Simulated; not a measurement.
# Nudged elastic band run: CH₆BF

Input file:

```yaml
crystal:
  periodic: [false, false, false]
  atoms:
    - { symbol: B, position_ang: [0.083008, -0.113639, 0.033615] }
    - { symbol: H, position_ang: [0.132221, -0.395783, 1.219517] }
    - { symbol: C, position_ang: [1.399676, -0.059746, -0.804591] }
    - { symbol: H, position_ang: [1.591467, -1.109092, -1.113537] }
    - { symbol: H, position_ang: [1.309295, 0.521944, -1.735456] }
    - { symbol: H, position_ang: [2.289966, 0.27026, -0.247556] }
    - { symbol: H, position_ang: [-1.000257, -0.168089, -0.495304] }
    - { symbol: F, position_ang: [-0.112138, 1.965274, 0.77001] }
    - { symbol: H, position_ang: [-0.10504, 1.490972, 1.572902] }
basis:
  gaussian: { orbitals: def2-SVP }
hamiltonian:
  xc: b3lyp
  dispersion: d4
neb:
  order_check: false
  images: 7
  f_tol: 0.03
  max_iterations: 60
  final_atoms:
    - { symbol: B, position_ang: [-6.853e-05, 0.66571552, -0.65421509] }
    - { symbol: H, position_ang: [0.10303327, -0.30891021, 2.6918559] }
    - { symbol: C, position_ang: [1.40118129, 0.07187603, -0.99550442] }
    - { symbol: H, position_ang: [1.46511404, -0.9526074, -0.58352875] }
    - { symbol: H, position_ang: [1.50957644, -0.04681302, -2.08839609] }
    - { symbol: H, position_ang: [2.24486817, 0.66183941, -0.60706473] }
    - { symbol: H, position_ang: [-1.04139572, 0.18990297, -1.05375668] }
    - { symbol: F, position_ang: [-0.10915692, 1.74469815, 0.11789767] }
    - { symbol: H, position_ang: [0.01504597, 0.37639955, 2.37231219] }
  initial_path:
    images:
      - { positions_ang: [[0.083008, -0.113639, 0.033615], [0.132221, -0.395783, 1.219517], [1.399676, -0.059746, -0.804591], [1.591467, -1.109092, -1.113537], [1.309295, 0.521944, -1.735456], [2.289966, 0.27026, -0.247556], [-1.000257, -0.168089, -0.495304], [-0.112138, 1.965274, 0.77001], [-0.10504, 1.490972, 1.572902]] }
      - { positions_ang: [[0.06112422, -0.08188654, 0.02699039], [0.10141182, -0.29102912, 1.30139417], [1.39318465, -0.0498548, -0.80464541], [1.61368258, -1.100317, -1.07789283], [1.29173707, 0.51251878, -1.74767081], [2.25730503, 0.32914347, -0.24147579], [-1.01019075, -0.11839076, -0.51621406], [-0.05811441, 1.86155488, 0.7042954], [-0.06194221, 1.3403621, 1.55481894]] }
      - { positions_ang: [[0.03924045, -0.05013408, 0.02036577], [0.07060263, -0.18627524, 1.38327135], [1.38669329, -0.03996361, -0.80469981], [1.63589817, -1.09154201, -1.04224866], [1.27417914, 0.50309356, -1.75988562], [2.22464407, 0.38802694, -0.23539558], [-1.0201245, -0.06869251, -0.53712413], [-0.00409081, 1.75783576, 0.63858081], [-0.01884443, 1.18975219, 1.53673588]] }
      - { positions_ang: [[0.01735667, -0.01838162, 0.01374116], [0.03979345, -0.08152137, 1.46514852], [1.38020194, -0.03007241, -0.80475422], [1.65811375, -1.08276701, -1.00660449], [1.25662121, 0.49366834, -1.77210043], [2.1919831, 0.44691041, -0.22931536], [-1.03005825, -0.01899427, -0.55803419], [0.04993278, 1.65411664, 0.57286621], [0.02425336, 1.03914229, 1.51865282]] }
      - { positions_ang: [[-0.00452711, 0.01337084, 0.00711654], [0.00898426, 0.02323251, 1.54702569], [1.37371059, -0.02018121, -0.80480863], [1.68032933, -1.07399201, -0.97096032], [1.23906327, 0.48424312, -1.78431524], [2.15932213, 0.50579388, -0.22323515], [-1.039992, 0.03070397, -0.57894426], [0.10395637, 1.55039752, 0.50715162], [0.06735115, 0.88853239, 1.50056975]] }
      - { positions_ang: [[-0.00341246, 0.17645701, -0.15821637], [0.03249651, -0.05980317, 1.83323324], [1.38057826, 0.0028331, -0.85248258], [1.62652551, -1.04364586, -0.87410242], [1.30669157, 0.35147908, -1.86033546], [2.18070864, 0.54480526, -0.31919255], [-1.04034293, 0.07050372, -0.69764736], [0.05067805, 1.59897268, 0.40983813], [0.05427485, 0.76049918, 1.71850536]] }
      - { positions_ang: [[-0.00229782, 0.33954318, -0.32354927], [0.05600876, -0.14283885, 2.11944079], [1.38744594, 0.02584741, -0.90015652], [1.57272169, -1.0132997, -0.77724453], [1.37431986, 0.21871505, -1.93635567], [2.20209515, 0.58381665, -0.41514994], [-1.04069386, 0.11030347, -0.81635047], [-0.00260028, 1.64754783, 0.31252464], [0.04119856, 0.63246597, 1.93644097]] }
      - { positions_ang: [[-0.00118317, 0.50262935, -0.48888218], [0.07952102, -0.22587453, 2.40564835], [1.39431362, 0.04886172, -0.94783047], [1.51891786, -0.98295355, -0.68038664], [1.44194815, 0.08595102, -2.01237588], [2.22348166, 0.62282803, -0.51110734], [-1.04104479, 0.15010322, -0.93505358], [-0.0558786, 1.69612299, 0.21521116], [0.02812226, 0.50443276, 2.15437658]] }
      - { positions_ang: [[-6.853e-05, 0.66571552, -0.65421509], [0.10303327, -0.30891021, 2.6918559], [1.40118129, 0.07187603, -0.99550442], [1.46511404, -0.9526074, -0.58352875], [1.50957644, -0.04681302, -2.08839609], [2.24486817, 0.66183941, -0.60706473], [-1.04139572, 0.18990297, -1.05375668], [-0.10915692, 1.74469815, 0.11789767], [0.01504597, 0.37639955, 2.37231219]] }
```

Run as:

```bash
$ dft run input.yaml --threads 2 --pin off --max-ram 3072MiB --backend cpu --events-out ev --progress --plain --runs-dir out
```

Output, in part (warnings, iteration lines, the closing report on the highest movable image, with atoms numbered from 0):

```
NEB end point (image 0): max|allowed force component| = 1.086e-2 eV/Å (the criterion of neb.relax_end_points is 1.000e-2)
NEB end point (image 8): max|allowed force component| = 2.758e-2 eV/Å (the criterion of neb.relax_end_points is 1.000e-2)
NEB iter   1: max|band force component| = 5.221e0 eV/Å  barrier→ = 1.7263 eV  barrier← = 3.1670 eV  Δτ_max = 0.2000 Å  (209 SCF iters)
NEB iter   2: max|band force component| = 2.630e0 eV/Å  barrier→ = 0.6929 eV  barrier← = 2.1335 eV  Δτ_max = 0.2000 Å  (191 SCF iters)
NEB iter   3: max|band force component| = 2.556e0 eV/Å  barrier→ = 0.6843 eV  barrier← = 2.1250 eV  Δτ_max = 0.0984 Å  (180 SCF iters)
NEB iter   4: max|band force component| = 3.004e0 eV/Å  barrier→ = 0.6445 eV  barrier← = 2.0852 eV  Δτ_max = 0.0487 Å  (167 SCF iters)
NEB iter   5: max|band force component| = 2.116e0 eV/Å  barrier→ = 0.3746 eV  barrier← = 1.8152 eV  Δτ_max = 0.0969 Å  (162 SCF iters)
NEB iter   6: max|band force component| = 1.074e0 eV/Å  barrier→ = 0.3636 eV  barrier← = 1.8042 eV  Δτ_max = 0.1707 Å  (165 SCF iters)
NEB iter   7: max|band force component| = 1.415e0 eV/Å  barrier→ = 0.4938 eV  barrier← = 1.9344 eV  Δτ_max = 0.0757 Å  (170 SCF iters)
NEB iter   8: max|band force component| = 6.329e-1 eV/Å  barrier→ = 0.4551 eV  barrier← = 1.8958 eV  Δτ_max = 0.0855 Å  (158 SCF iters)
NEB iter   9: max|band force component| = 5.413e-1 eV/Å  barrier→ = 0.3735 eV  barrier← = 1.8142 eV  CI = image 2  Δτ_max = 0.0835 Å  (161 SCF iters)
NEB iter  10: max|band force component| = 7.058e-1 eV/Å  barrier→ = 0.4021 eV  barrier← = 1.8428 eV  CI = image 2  Δτ_max = 0.0384 Å  (167 SCF iters)
NEB iter  11: max|band force component| = 1.884e-1 eV/Å  barrier→ = 0.3990 eV  barrier← = 1.8396 eV  CI = image 2  Δτ_max = 0.0351 Å  (159 SCF iters)
NEB iter  12: max|band force component| = 3.313e-1 eV/Å  barrier→ = 0.3983 eV  barrier← = 1.8389 eV  CI = image 2  Δτ_max = 0.0175 Å  (156 SCF iters)
NEB iter  13: max|band force component| = 3.286e-2 eV/Å  barrier→ = 0.3982 eV  barrier← = 1.8389 eV  CI = image 2  Δτ_max = 0.0115 Å  (157 SCF iters)
NEB iter  14: max|band force component| = 2.033e-2 eV/Å  barrier→ = 0.3982 eV  barrier← = 1.8388 eV  CI = image 2  Δτ_max = 0.0000 Å  (301 SCF iters)
Total energy: -4523.98023345 eV, -166.2532071153 hartree
Atom 0 at     0.042643     0.215114     0.032572 Å, force    -0.001340     0.007110     0.007016 eV/Å
Atom 1 at     0.134812    -0.154599     1.313376 Å, force     0.000201     0.000878    -0.001137 eV/Å
Atom 2 at     1.378438    -0.006566    -0.758843 Å, force    -0.000296     0.001692    -0.003773 eV/Å
Atom 3 at     1.522781    -1.082571    -0.960471 Å, force    -0.000455    -0.000194     0.001861 eV/Å
Atom 4 at     1.323647     0.492939    -1.741776 Å, force     0.001168    -0.002178    -0.000370 eV/Å
Atom 5 at     2.273303     0.364256    -0.235047 Å, force     0.000337    -0.000309    -0.000971 eV/Å
Atom 6 at    -1.041465    -0.108451    -0.377243 Å, force     0.001040    -0.000669    -0.002567 eV/Å
Atom 7 at    -0.076927     1.780538     0.598672 Å, force    -0.000604    -0.002478    -0.001793 eV/Å
Atom 8 at     0.030967     0.901441     1.328360 Å, force    -0.000051    -0.003852     0.001734 eV/Å
Dipole moment:     0.108612    -0.134174     0.166154 e Å
```

The forces met the threshold. A vibrational analysis at the climbing image gives one clearly imaginary mode, 1105i cm⁻¹: a first-order saddle point. The orbitals stay closed-shell, which can raise the energy where a bond breaks towards radicals; this wasn't checked here.

Final band (atoms are numbered from 1 in the order of the input):

| image | path coordinate (Å) | energy (eV) | B1–H2 (Å) | F8–H9 (Å) | B1–F8 (Å) |
| --- | --- | --- | --- | --- | --- |
| 0 | 0.00 | 0.00 | 1.22 | 0.93 | 2.21 |
| 1 | 0.44 | 0.08 | 1.24 | 0.95 | 2.00 |
| 2 | 0.88 | 0.40 | 1.34 | 1.15 | 1.67 |
| 3 | 1.36 | -0.50 | 1.61 | 1.62 | 1.43 |
| 4 | 1.83 | -1.17 | 2.02 | 2.07 | 1.35 |
| 5 | 2.31 | -1.38 | 2.43 | 2.46 | 1.33 |
| 6 | 2.78 | -1.43 | 2.83 | 2.73 | 1.33 |
| 7 | 3.26 | -1.44 | 3.18 | 2.74 | 1.33 |
| 8 | 3.73 | -1.44 | 3.49 | 2.64 | 1.33 |

Time of the run: 83 s on 2 threads of Arm Neoverse V2 (shared host), peak memory 0.13 GiB.
